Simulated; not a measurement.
Species: NH (charge 0, singlet). SMILES: [NH]
The singlet is an excited state, run here from a single closed-shell determinant; the ground state of NH is a triplet, whose electron affinity is much smaller.
Coordinates optimised at B3LYP-D3(BJ)/def2-TZVP:
```
N
H 1 1.0398
```

Quantity: vertical electron affinity (to the doublet state of charge -1; a negative value means that the extra electron is unbound and the number depends on the basis; each state is the SCF solution reached for its spin; for the singlet the Hartree-Fock reference is unstable and T1 is 0.007), in eV. Correlated levels leave the core frozen; radicals and triplets are spin-unrestricted; no spin-orbit term is included. No relativistic terms. Only the aug- sets hold the full diffuse shells that anions need, so the other rows hang on the basis. CBS(X,Y): correlation extrapolated as X^-3; Hartree-Fock from the larger set.

```tsv
level	program	vertical electron affinity (eV)
HF/aug-cc-pVDZ	unnamed code	1.42
PBE0/def2-TZVPD	unnamed code	2.40
wB97X/def2-TZVPD	unnamed code	2.25
MP2/CBS(def2-TZVPPD,def2-QZVPPD)	unnamed code	2.47
```

What does CCSD(T)/CBS(aug-cc-pVTZ,aug-cc-pVQZ) give?

2.18 eV
